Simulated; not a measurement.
# Counterpoise correction, worked out

The pair of HF (SMILES F, atoms 1–2) and C$_{2}$H$_{4}$O (SMILES CC=O, atoms 3–9), both closed shells, in one local arrangement (a lower one may exist), relaxed at PBE0-D4/def2-TZVP:

F1  (-0.618, -0.389, -2.465)
H2  (-0.245, 0.275, -1.903)
C3  (-0.090, -0.576, 0.773)
C4  (0.390, 0.779, 0.400)
O5  (0.369, 1.243, -0.716)
H6  (-0.481, -1.118, -0.088)
H7  (-0.858, -0.479, 1.546)
H8  (0.736, -1.130, 1.230)
H9  (0.796, 1.396, 1.224)
(Å)

Basis: def2-TZVPPD; cores frozen in the correlated methods.

CCSD(T) total energies in eV:

| system | geometry | basis functions | energy |
| --- | --- | --- | --- |
| pair | pair | all | -6910.53269 |
| HF | as in the pair | all (partner as ghosts) | -2730.60881 |
| C$_{2}$H$_{4}$O | as in the pair | all (partner as ghosts) | -4179.52045 |
| HF | as in the pair | its own | -2730.59208 |
| C$_{2}$H$_{4}$O | as in the pair | its own | -4179.50059 |
| HF | free (PBE0-D4 minimum) | its own | -2730.61344 |
| C$_{2}$H$_{4}$O | free (PBE0-D4 minimum) | its own | -4179.50086 |

Work out the interaction energy with and without the counterpoise correction, the superposition error, and the binding energy from the relaxed fragments.

Without correction: -6910.53269 − (-2730.59208) − (-4179.50059) = -0.44002 eV.
With correction (each fragment in the whole basis): -6910.53269 − (-2730.60881) − (-4179.52045) = -0.40343 eV = -9.30 kcal/mol.
The superposition error is the difference, 0.03659 eV, 8 % of the uncorrected value: each fragment borrows its partner's functions.
Deformation from the free shapes: 0.02136 eV for HF and 0.00027 eV for C$_{2}$H$_{4}$O.
Binding energy from relaxed fragments: -0.40343 + 0.02136 + 0.00027 = -0.38180 eV = -8.80 kcal/mol (electronic, without zero-point energy; negative means bound). For comparison, the corrected interaction energy by CCSD(T) at an estimated basis limit (MP2 extrapolated from triple and quadruple zeta, plus CCSD(T) − MP2 in triple zeta) is -0.436 eV; triple zeta with the correction binds less.

T1 diagnostic: at most 0.015.

For scale, one of the runs: CCSD(T)/def2-TZVPPD, 239 basis functions, launched by `dft run in.yaml --threads 4 --pin off --events-out ev --progress --plain --max-ram 9574MiB`. The run took 28 s on 4 CPU threads of an Intel Xeon 6975P-C (shared host), with 5.3 GiB of host memory at its peak.
